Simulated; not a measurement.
# CH3NO: interaction energy of a dimer with the counterpoise correction from a Python script

How strongly do two molecules of CH3NO bind, and how much of that is basis error? A script is to give the interaction energy of a dimer with the counterpoise correction; the system is CH3NO. SMILES: NC=O.

Program: the Python package of the program. Level of theory: PBE0/def2-SVPD. These are calculated values, not measurements.

### Step 1. The system

Bond lengths: N1–C2 1.399 Å, C2–O3 1.245 Å, N1–H4 0.962 Å, N1–H5 0.968 Å, C2–H6 1.115 Å. Angles: N1–C2–O3 124.4°, N1–C2–H6 112.0°, O3–C2–H6 123.7°, C2–N1–H4 115.6°, C2–N1–H5 124.0°, H4–N1–H5 120.0°.

No structure file is read: the coordinates are typed or built in the script.

### Step 2. The script

Input file ch3no_dimer.py:

```python
import dft as az

FIRST = [
    ("N", (0.1675, -0.6301, -0.322)),
    ("C", (-0.1311, 0.5725, 0.3276)),
    ("O", (-1.2722, 0.9084, 0.6937)),
    ("H", (-0.5866, -1.1916, -0.5235)),
    ("H", (1.0447, -0.858, -0.6611)),
    ("H", (0.7779, 1.1989, 0.4854)),
]
SECOND = [
    ("N", (-1.92, -1.1895, 2.881)),
    ("C", (-3.0442, -0.7993, 3.6167)),
    ("O", (-3.2207, -1.0601, 4.8208)),
    ("H", (-1.2815, -1.7309, 3.354)),
    ("H", (-1.8172, -1.0394, 1.9306)),
    ("H", (-3.7679, -0.2193, 2.9975)),
]

def energy(atoms, ghosts=()):
    molecule = az.Crystal.molecule()
    for symbol, xyz in atoms:
        molecule = molecule.atom(symbol, xyz)
    calc = (
        molecule.calculation()
        .basis(gaussian="def2-SVPD")
        .functional("pbe0")
    )
    deck = calc.input()
    if ghosts:
        deck = deck.set(az.key.basis.gaussian.ghost_atoms, [{"symbol": s, "position_ang": list(xyz)} for s, xyz in ghosts])
    return az.Session.from_dict(deck).plan().execute().report["free_energy_ev"]


def main() -> None:
    both = energy(FIRST + SECOND)
    alone = energy(FIRST) + energy(SECOND)
    ghosted = energy(FIRST, SECOND) + energy(SECOND, FIRST)
    print(f"dimer {both:.6f} eV")
    print(f"interaction, uncorrected   {23.060548 * (both - alone):8.3f} kcal/mol")
    print(f"interaction, counterpoise  {23.060548 * (both - ghosted):8.3f} kcal/mol")
    print(f"basis-set superposition    {23.060548 * (alone - ghosted):8.3f} kcal/mol")


if __name__ == "__main__":
    main()
```

### Step 3. The calls as engine input

The package turns the script's settings into the engine's input (first run):

```yaml
crystal:
  periodic: [false, false, false]
  atoms:
    - { symbol: "N", position_ang: [0.1675, -0.6301, -0.322] }
    - { symbol: C, position_ang: [-0.1311, 0.5725, 0.3276] }
    - { symbol: O, position_ang: [-1.2722, 0.9084, 0.6937] }
    - { symbol: H, position_ang: [-0.5866, -1.1916, -0.5235] }
    - { symbol: H, position_ang: [1.0447, -0.858, -0.6611] }
    - { symbol: H, position_ang: [0.7779, 1.1989, 0.4854] }
    - { symbol: "N", position_ang: [-1.92, -1.1895, 2.881] }
    - { symbol: C, position_ang: [-3.0442, -0.7993, 3.6167] }
    - { symbol: O, position_ang: [-3.2207, -1.0601, 4.8208] }
    - { symbol: H, position_ang: [-1.2815, -1.7309, 3.354] }
    - { symbol: H, position_ang: [-1.8172, -1.0394, 1.9306] }
    - { symbol: H, position_ang: [-3.7679, -0.2193, 2.9975] }
basis:
  gaussian:
    orbitals: def2-SVPD
hamiltonian:
  xc: pbe0
```

### Step 4. Launch

Launch:

```sh
$ python ch3no_dimer.py
```

Output:

```text
dimer -9229.566619 eV
interaction, uncorrected     -2.303 kcal/mol
interaction, counterpoise    -1.703 kcal/mol
basis-set superposition       0.599 kcal/mol
```

It took 17 s on 1 thread of Arm Neoverse V1, shared host; peak memory 0.36 GiB.

### Step 5. What changed from run to run

The engine's inputs for some of the other runs:

Run 2, against run 1:

```diff
@@ -10,6 +9,0 @@
-    - { symbol: "N", position_ang: [-1.92, -1.1895, 2.881] }
-    - { symbol: C, position_ang: [-3.0442, -0.7993, 3.6167] }
-    - { symbol: O, position_ang: [-3.2207, -1.0601, 4.8208] }
-    - { symbol: H, position_ang: [-1.2815, -1.7309, 3.354] }
-    - { symbol: H, position_ang: [-1.8172, -1.0394, 1.9306] }
-    - { symbol: H, position_ang: [-3.7679, -0.2193, 2.9975] }
```

Run 3, against run 1:

```diff
@@ -4,6 +3,0 @@
-    - { symbol: "N", position_ang: [0.1675, -0.6301, -0.322] }
-    - { symbol: C, position_ang: [-0.1311, 0.5725, 0.3276] }
-    - { symbol: O, position_ang: [-1.2722, 0.9084, 0.6937] }
-    - { symbol: H, position_ang: [-0.5866, -1.1916, -0.5235] }
-    - { symbol: H, position_ang: [1.0447, -0.858, -0.6611] }
-    - { symbol: H, position_ang: [0.7779, 1.1989, 0.4854] }
```

Run 5, against run 1:

```diff
@@ -4,6 +3,0 @@
-    - { symbol: "N", position_ang: [0.1675, -0.6301, -0.322] }
-    - { symbol: C, position_ang: [-0.1311, 0.5725, 0.3276] }
-    - { symbol: O, position_ang: [-1.2722, 0.9084, 0.6937] }
-    - { symbol: H, position_ang: [-0.5866, -1.1916, -0.5235] }
-    - { symbol: H, position_ang: [1.0447, -0.858, -0.6611] }
-    - { symbol: H, position_ang: [0.7779, 1.1989, 0.4854] }
@@ -18,0 +13,7 @@
+    ghost_atoms:
+      - { symbol: "N", position_ang: [0.1675, -0.6301, -0.322] }
+      - { symbol: C, position_ang: [-0.1311, 0.5725, 0.3276] }
+      - { symbol: O, position_ang: [-1.2722, 0.9084, 0.6937] }
+      - { symbol: H, position_ang: [-0.5866, -1.1916, -0.5235] }
+      - { symbol: H, position_ang: [1.0447, -0.858, -0.6611] }
+      - { symbol: H, position_ang: [0.7779, 1.1989, 0.4854] }
```

Lines on the test bed's own set-up are left out of the output.

### Step 6. The runs side by side

One row for each of the 5 runs:

| run | system | ghost atoms | energy (eV) | SCF cycles | CPU time (s) |
| --- | --- | --- | --- | --- | --- |
| 1 | C2H6N2O2 | not set | -9229.5666 | 18 | 5.9 |
| 2 | CH3NO | not set | -4614.7334 | 15 | 1.2 |
| 3 | CH3NO | not set | -4614.7333 | 15 | 1.2 |
| 4 | CH3NO | a list of 6 | -4614.7441 | 16 | 4.2 |
| 5 | CH3NO | a list of 6 | -4614.7487 | 16 | 4.2 |

Totals carry meaning only in balanced differences at one level of theory.

### Step 7. Results

| quantity | value |
| --- | --- |
| interaction energy, uncorrected | -2.303 kcal/mol |
| interaction energy, counterpoise | -1.703 kcal/mol |
| runs compared | 5 |

What this shows: The counterpoise correction takes away 26 % of the apparent binding. Uncorrected it is -2.303 kcal/mol, with the counterpoise correction -1.703 kcal/mol; the difference, 0.60 kcal/mol, is the superposition error. What to keep in mind:
- The dimer is a generated trial pose of unrelaxed monomers, not a minimum, so the figure is no binding energy, and the basis set is small.
- This level lacks the dispersion part of the attraction (electrostatics and induction are there), which can decide the sign where the interaction is weak.
